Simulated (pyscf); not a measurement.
Single points on ωB97X-D3(BJ)/def2-SVP structures (PySCF, gas phase). MP2 and CC: frozen core, UHF for open shells. ΔMP2 is the change of the MP2 total energy from the triple- to the quadruple-zeta basis.

Task: PBE/def2-TZVP puts the barrier of H₂C=C=CH₂ + HCl → H₂C=C(CH₃)–Cl (addition across a multiple bond or ene-type step; singlet surface; Cl–H broken, C–H, C–Cl formed) at 127.4 kJ/mol and the reaction energy at -130.3 kJ/mol, from the separated reactants. What do M06-2X/def2-TZVP, ωB97M-D3(BJ)/def2-TZVP, CCSD(T)/def2-TZVPP + ΔMP2(QZVPP) give on the same structures?

Result: M06-2X: ΔE‡ = 161.2 kJ/mol, ΔE = -137.1 kJ/mol; ωB97M-D3(BJ): ΔE‡ = 157.3 kJ/mol, ΔE = -133.0 kJ/mol; CCSD(T): ΔE‡ = 170.2 kJ/mol, ΔE = -132.8 kJ/mol. PBE's barrier lies under all of them, by 29.9 to 42.8 kJ/mol. Its reaction energy lies over all of them, by 2.5 to 6.8 kJ/mol. Low barriers are usual for a GGA, whose delocalisation error favours stretched bonds. On the product side the descent stops with the methyl group near the top of its rotation barrier, which is no separate conformer, 10.3 kJ/mol over the minimum used for ΔE and 294.1 kJ/mol under the saddle at ωB97X-D3(BJ). At ωB97X-D3(BJ) the barrier from the zero used here is 156.0 kJ/mol. One saddle was located; it need not be the lowest between these sides. The CCSD(T) − MP2 part came from the unnamed code, without density fitting, on the same reference.
